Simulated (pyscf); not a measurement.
Thermochemistry of product channels of HO–Hf(F)(F)–F + hydrogen chloride (HCl) on the singlet surface, in kJ/mol, from ωB97M-D3(BJ)/def2-TZVP energies (ideal gas, 1 atm, RRHO with modes under 100 cm⁻¹ raised to 100, one conformer, R ln 2 for rigid chiral ones). Optimised with ωB97X-D3(BJ)/def2-SVP in PySCF.

```
products                                    ΔE  ΔH(298 K)  ΔG(298 K)  ΔG(900 K)
---------------------------------------  -----  ---------  ---------  ---------
HO–Hf(F)(F)–Cl + hydrogen fluoride (HF)  +19.9      +25.2      +23.0      +18.0
HO–HfH(F)–F + F–Cl                         ___     +500.0     +494.8     +485.8
```

Q: What belongs in the gaps?

A: 
- HO–HfH(F)–F + F–Cl, ΔE: +504.4

These are energies of the channels, which say nothing of barriers. Elements past Kr carry the def2 core potentials, without spin-orbit coupling.
